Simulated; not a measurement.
# Molecular dynamics of C2H2N2

Input:

```yaml
crystal:
  periodic: [false, false, false]
  atoms:
    - { symbol: C, position_ang: [-0.382578, 0.840813, -0.194953] }
    - { symbol: "N", position_ang: [-0.538345, -0.422143, -0.189834] }
    - { symbol: C, position_ang: [0.43138, -1.244031, 0.211518] }
    - { symbol: "N", position_ang: [1.205153, -2.048436, 0.53924] }
    - { symbol: H, position_ang: [0.544523, 1.344993, 0.124401] }
    - { symbol: H, position_ang: [-1.218033, 1.464805, -0.536572] }
basis:
  gaussian: { orbitals: def2-SVP }
hamiltonian:
  xc: pbe0
  dispersion: d4
md:
  timestep: 1.0
  n_steps: 250
  ensemble: nvt_langevin
  temperature: 200.0
  initial_velocities: maxwell_boltzmann
  seed: 155263
  friction: 0.005
scf:
  lower_state_search: "off"
```

Run as:

```bash
$ dft run input.yaml --threads 1 --pin off --max-ram 2048MiB --backend cpu --events-out ev --progress --plain --runs-dir out
```

It starts from a relaxed structure.

Output, in part (step lines, the closing report, with atoms numbered from 0):

```
md step     0: t =     0.00 fs  T =   166.7 K  F+E_penalty+E_count = -5074.95260362 eV  E_kin = 0.129260 eV  (14 SCF iters)
[... lines left out ...]
Total energy: -5074.91329443 eV, -186.4996236704 hartree
Atom 0 at    -0.535173     1.022247    -0.177042 Å, force     0.328480     0.448517    -0.960651 eV/Å
Atom 1 at    -0.276179    -0.036465     0.466928 Å, force    -0.614061     0.278965     0.282885 eV/Å
Atom 2 at     0.434972    -1.019814    -0.047280 Å, force    -0.003025     0.317140     0.487759 eV/Å
Atom 3 at     1.073528    -1.949746    -0.291858 Å, force     0.621035    -0.976347    -0.520892 eV/Å
Atom 4 at    -0.138255     1.223648    -1.209696 Å, force    -0.318789    -0.113557     0.579061 eV/Å
Atom 5 at    -1.161216     1.794063     0.281702 Å, force    -0.013640     0.045283     0.131837 eV/Å
Dipole moment:    -0.372386     0.830514    -0.145846 e Å
```

The steps, from the saved trajectory:

| time (fs) | T (K) | potential energy less start (eV) |
| --- | --- | --- |
| 0.0 | 167 | 0.000 |
| 8.0 | 106 | 0.035 |
| 16.0 | 120 | 0.021 |
| 24.0 | 93 | 0.034 |
| 32.0 | 97 | 0.025 |
| 40.0 | 79 | 0.037 |
| 48.0 | 79 | 0.044 |
| 56.0 | 91 | 0.037 |
| 64.0 | 87 | 0.030 |
| 72.0 | 82 | 0.045 |
| 80.0 | 90 | 0.063 |
| 88.0 | 133 | 0.033 |
| 96.0 | 106 | 0.076 |
| 104.0 | 144 | 0.074 |
| 112.0 | 206 | 0.056 |
| 120.0 | 204 | 0.050 |
| 128.0 | 167 | 0.086 |
| 136.0 | 214 | 0.088 |
| 144.0 | 192 | 0.099 |
| 152.0 | 198 | 0.090 |
| 160.0 | 116 | 0.145 |
| 168.0 | 209 | 0.072 |
| 176.0 | 127 | 0.095 |
| 184.0 | 103 | 0.105 |
| 192.0 | 145 | 0.080 |
| 200.0 | 162 | 0.060 |
| 208.0 | 132 | 0.080 |
| 216.0 | 157 | 0.071 |
| 224.0 | 171 | 0.099 |
| 232.0 | 134 | 0.131 |
| 240.0 | 152 | 0.085 |
| 248.0 | 164 | 0.075 |

All steps were run. The mean temperature of the second half is 22 % below the set value. A run of 0.25 ps of so small a system gives no equilibrium averages.

The same pairs are bonded in the first frame and the last. Pairs count as bonded within 1.25 times the sum of covalent radii (0.12 Å more for H–H).

Last frame:

```xyz
6
Properties=species:S:1:pos:R:3
C -0.535 1.022 -0.177
N -0.276 -0.036 0.467
C 0.435 -1.020 -0.047
N 1.073 -1.950 -0.292
H -0.138 1.224 -1.210
H -1.161 1.794 0.282
```

Run time: 8 min on 1 thread of Intel(R) Xeon(R) Processor @ 2.70GHz, on a shared host, peak memory 0.12 GiB.
